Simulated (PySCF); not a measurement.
NICS in rings of unrelated molecules.

NICS = −σ at a ghost point: NICS(0) at the centroid of the ring atoms, NICS(1) 1 Å to either side along the normal of their mean plane, zz for the tensor component along that normal. Level: GIAO PBE0/pcSseg-1 (PySCF, non-relativistic, gas phase) on the GFN2-xTB geometries, one conformer each. Atom numbers follow the mapped SMILES.

Question: Order these rings by mean NICS(1)zz, lowest (most negative) first (ppm).
A. ring Si3–N4–Si5–N6 in `[N:1]#[C:2][Si@@H:3]1[NH:4][SiH2:5][N:6]1[CH:7]=[O:8]`
B. ring N2–C3–C4–C5–C11 in `[CH3:1][n:2]1[cH:3][cH:4][c:5]([CH2:6][C:7]([F:8])([F:9])[F:10])[cH:11]1`
C. ring C2–C3–C4–O5–Si6 in `[SiH3:1][C@@H:2]1[CH2:3][CH2:4][O:5][SiH2:6]1`
D. ring C3–C4–C5–C6–C9–C10 in `[CH3:1][O:2][c:3]1[cH:4][cH:5][c:6]([O:7][CH3:8])[cH:9][cH:10]1`
E. ring Si4–Si5–O6–Si7 in `[CH2:1]=[C:2]([F:3])[SiH:4]1[SiH2:5][O:6][SiH2:7]1`
F. ring P3–C4–C5–S6–C7–C8 in `[CH3:1][SiH2:2][P:3]1[CH2:4][CH2:5][S:6][CH2:7][CH2:8]1`
G. ring C4–C5–C6–C7–C8 in `[F:1][CH:2]([F:3])[C:4]1=[CH:5][CH+:6][CH2:7][CH2:8]1` (charge +1)

Answer: B (-28.0), D (-26.5), G (-11.3), C (-4.5), A (-0.4), E (3.6), F (5.3).

```
                    SMILES                                                        ring  NICS(0)  NICS(1)  NICS(1)zz  HOMA  rms pucker (Å)  ring atoms with four or more neighbours
       Cn1ccc(CC(F)(F)F)c1           5-membered ring with N; formal bonds all aromatic    -13.4    -10.6      -28.0  0.92            0.00                                        0
            COc1ccc(OC)cc1            6-membered carbocycle; formal bonds all aromatic    -10.5    -11.2      -26.5  0.99            0.00                                        0
         FC(F)C1=C[CH+]CC1      5-membered carbocycle; formal bonds 1 double, 4 single      0.4     -6.2      -11.3     –            0.00                                        2
   [SiH3][C@@H]1CCO[SiH2]1      5-membered ring with O and Si; formal bonds all single     -6.5     -3.5       -4.5     –            0.16                                        4
   N#C[Si@@H]1N[SiH2]N1C=O  4-membered ring with 2 N and 2 Si; formal bonds all single     -8.1     -2.3       -0.4     –            0.01                                        2
C=C(F)[SiH]1[SiH2]O[SiH2]1    4-membered ring with O and 3 Si; formal bonds all single     -0.4     -0.7        3.6     –            0.03                                        3
           C[SiH2]P1CCSCC1       6-membered ring with P and S; formal bonds all single     -3.0     -2.1        5.3     –            0.32                                        4
```

NICS(0) gives another order. The isotropic NICS(1) gives another order. HOMA uses Krygowski's 1993 parameters; it is left out where a ring has a four-coordinate atom, a triple bond, no multiple bond or a kind of bond without parameters. NICS(1) and NICS(1)zz are means over the two faces.

Timing: 7 timed runs behind this (PBE0/pcSseg-1 NMR shielding; inputs of 13 to 21 atoms) took 20 s to 2.1 min of wall time each (median 37 s), on one thread of various Arm Neoverse and Intel Xeon processors (where recorded). Some machines were shared, so the times are rough.
